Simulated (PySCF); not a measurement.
Spectrum to structure. Theory: PySCF, TDDFT wB97X-D/def2-SVPD, vertical, gas phase, core orbitals frozen in the response. Geometries: PBE0-D3(BJ)/def2-SVP, one conformer each.

| state | E (eV) | λ (nm) | f |
| --- | --- | --- | --- |
| S1 | 7.14 | 173.6 | 0.0073 |
| S2 | 7.28 | 170.2 | 0.219 |
| S3 | 7.62 | 162.7 | 0.010 |
| S4 | 8.03 | 154.4 | 0.027 |
| S5 | 8.51 | 145.8 | 0.0002 |
| S6 | 8.77 | 141.3 | 0.0074 |
| S7 | 8.97 | 138.2 | 0.0001 |
| S8 | 8.99 | 138.0 | 0.087 |
| S9 | 9.31 | 133.1 | 0.0005 |
| S10 | 9.57 | 129.5 | 0.0001 |

Triplets computed (Tamm–Dancoff): 4.52, 7.12, 7.55, 7.94 eV.

Orbital energies (eV): HOMO-3 -12.34, HOMO-2 -11.95, HOMO-1 -11.66, HOMO -8.98, LUMO 2.41, LUMO+1 2.58, LUMO+2 2.83.

Question: Which candidate is it? All have the formula C4H5F.
A. `FCC1=CC1`
B. `FC1=CCC1`
C. `C=C1C[C@@H]1F`
D. `C#C[C@H](C)F`
E. `C=CC(=C)F`

Answer: B. Its S1, at 7.14 eV, is the highest among the candidates; the nearest of the others has S1 at 6.52 eV. S1 is HOMO→LUMO+1 (84%). Löwdin shares by element: HOMO carbon 72% or more, fluorine 11% (atoms not listed hold the other 16%); LUMO carbon 65% or more, hydrogen 9% or more, fluorine 8% (atoms not listed hold the other 18%). At the same level the other candidates give, for their lowest levels:
- `C=CC(=C)F`: 5.87 eV (f 0.668); 6.92 eV (f 0.001); 7.44 eV (f 0.027); 7.68 eV (f 0.004); 7.78 eV (f 0.064); T1 3.28 eV; HOMO -8.80, LUMO 0.61 eV
- `C=C1C[C@@H]1F`: 6.20 eV (f 0.001); 6.71 eV (f 0.062); 7.20 eV (f 0.381); 7.92 eV (f 0.050); 8.58 eV (f 0.019); T1 4.26 eV; HOMO -9.76, LUMO 1.21 eV
- `C#C[C@H](C)F`: 6.24 eV (f 0.000); 6.77 eV (f 0.002); 7.03 eV (f 0.000); 8.04 eV (f 0.072); 8.32 eV (f 0.079); T1 5.35 eV; HOMO -10.03, LUMO 1.99 eV
- `FCC1=CC1`: 6.52 eV (f 0.128); 6.92 eV (f 0.002); 7.16 eV (f 0.000); 7.63 eV (f 0.020); 7.81 eV (f 0.003); T1 4.28 eV; HOMO -9.03, LUMO 1.94 eV

Cost: 5 timed runs behind this (TDDFT wB97X-D/def2-SVPD; inputs of 10 atoms) took 18 to 70 s of wall time each (median 22 s), on one thread of Arm Neoverse V1 (where recorded). Some hosts were shared, so the times are rough.
